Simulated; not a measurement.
**Two structures, one formula**

Two isomers of CHOS2 (charge +1), singlet, relaxed at PBE0-D4/def2-TZVP (vibrations not checked).

A:

S1  (1.245, -1.023, -0.187)
C2  (-0.149, -0.145, 0.117)
O3  (-0.677, 0.987, -0.051)
S4  (-0.614, -1.576, 0.831)
H5  (-0.121, 1.633, -0.527)
(Å)

B:

```tsv
atom	x (Å)	y (Å)	z (Å)
O1	0.9173	-1.2052	1.5555
C2	0.8980	-0.5434	0.6477
S3	0.8704	0.4184	-0.6950
S4	-1.1349	0.1197	-1.0945
H5	-1.5508	1.2105	-0.4138
```

Computed with an electronic-structure code (basis: def2-TZVPP); correlated methods freeze the cores. B3LYP uses VWN-RPA correlation.

**Question.** Which structure is lower at CCSD(T), and by how much? (An estimate is asked for; the value comes from the calculation.)

**Answer.** The calculation gives: B, by 0.506 eV (electronic energy, against the other). By their contacts, A is CHOS₂ ([OH][C]1[S][S]1), total charge +1 and B is CHOS₂ ([O][C][S][SH]), total charge +1.

All methods give the same order:

```json
{"method": "PBE-D4", "E(B) − E(A) (eV)": "-0.335"}
{"method": "r2SCAN-D4", "E(B) − E(A) (eV)": "-0.386"}
{"method": "PBE0-D4", "E(B) − E(A) (eV)": "-0.334"}
{"method": "B3LYP-D4", "E(B) − E(A) (eV)": "-0.490"}
{"method": "wB97M-V", "E(B) − E(A) (eV)": "-0.482"}
{"method": "HF", "E(B) − E(A) (eV)": "-0.804"}
{"method": "MP2", "E(B) − E(A) (eV)": "-0.515"}
{"method": "CCSD", "E(B) − E(A) (eV)": "-0.567"}
{"method": "CCSD(T)", "E(B) − E(A) (eV)": "-0.506"}
```

T1 diagnostic: at most 0.020.

Labels in which every atom is bracketed show which atoms are joined, not bond orders.

Time and hardware: 12 timed runs behind this (inputs of 5 atoms) took 1.3 to 29 s of wall time each (median 2.8 s), on 2 threads of Arm Neoverse V1 or Arm Neoverse V2. For example: PBE-D4/def2-TZVPP (2 runs), 1.3 to 1.9 s each; PBE0-D4/def2-TZVPP (2 runs), 1.8 to 2.7 s each; r2SCAN-D4/def2-TZVPP (2 runs), 2.9 to 4.3 s each; CCSD(T)/def2-TZVPP (2 runs), 21 to 29 s each. Each time covers all that its run computed. The hosts were shared, so the times are rough. The program was a development build.
